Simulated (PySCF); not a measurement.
Gas-phase reaction: C3H4 (allene) + CH3COOH ⇌ CO2 + C4H8 (isobutene)

Energies from PySCF, thermal terms from the rigid-rotor harmonic-oscillator model, ideal gas at 1 bar. The comparison is the NASA 1993 polynomial table, which mixes measured and estimated data. † marks an energy on the PBE0/def2-TZVP geometry and frequencies; other levels use their own. MP2 and CCSD(T) freeze the core. All species are closed-shell singlets. MP2 isn't extrapolated to the basis-set limit. CCSD(T) isn't extrapolated to the basis-set limit.

Levels: a) PBE/def2-SVP; b) CCSD(T)/def2-SVP†; c) LDA/def2-TZVP†; d) MP2/def2-SVP†.

### Question
Order the levels by the distance of their ΔH°(298 K) from the table for this reaction, closest first.

### Answer
a (-2 kJ), c (+15 kJ), b (-24 kJ), d (-44 kJ)

The table gives -169 kJ. The order holds for this reaction alone, and for the 1993 entries, some of which have been revised since.
